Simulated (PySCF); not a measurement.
**Calculated NMR data**

Theory: geometry from GFN2-xTB, B3LYP/pcJ-1 coupling constants (spin–dipole term left out of most H,H and C,H couplings), shieldings: GIAO PBE0/pcSseg-1, in PySCF 2.14.0 with density-fitted response routines (equivalent nuclei averaged, one computed conformer, non-relativistic Hamiltonian, gas phase).

Referencing at the same level of theory: TMS for $^{1}$H (σref 31.72), $^{13}$C (σref 186.93). Multiplet labels drop J under 1 Hz and among equivalent protons, and merge close values. Unscaled 3J(H,H) run several per cent high. Where no couplings were computed, multiplicities follow the n + 1 count of equivalent neighbours, and m marks all less simple cases (inequivalent or close neighbours, rings, F or P nearby). Acid and N–H amide carbonyl carbons lie up to 10 ppm further downfield in solution (hydrogen bonding). Shifts are as computed. Against solution values, carbons near 30 ppm lie about +3 ppm off and those near 130 ppm about +5 ppm. Of 1309 compounds with measured shifts, 239 miss one by over three times the rms of a fit or turn the order of signals round; such compounds aren't used in these exercises. OH and NH positions are gas-phase values without hydrogen bonding to other molecules.

**1.** N-methylacrylamide (C=CC(=O)NC, C4H7NO). $^{1}$H NMR (400 MHz, computed): δ 6.93 (m, 1H), 6.01 (m, 1H), 5.86 (m, 1H), 4.45 (br, 1H), 3.23 (d, J = 5.6 Hz, 3H). $^{13}$C{$^{1}$H} NMR (computed): δ 165.1, 137.1, 137.0, 26.4.

**2.** `C(C=C)#CC=C`, C6H6. $^{1}$H NMR (400 MHz, computed): δ 6.26 (m, 2H), 6.01 (m, 2H), 5.80 (m, 2H). $^{13}$C{$^{1}$H} NMR (computed): δ 135.1, 125.1, 99.5.

Wall times: PBE0/pcSseg-1 NMR shielding (2 runs, 12 to 13 atoms), 9.7 to 10 s each; B3LYP/pcJ-1 indirect spin-spin coupling (13 atoms), 23 s. They ran on one thread of Intel Xeon Platinum 8488C (where recorded). The times give a sense of scale, and aren't a controlled comparison. Some hosts were shared with other jobs.
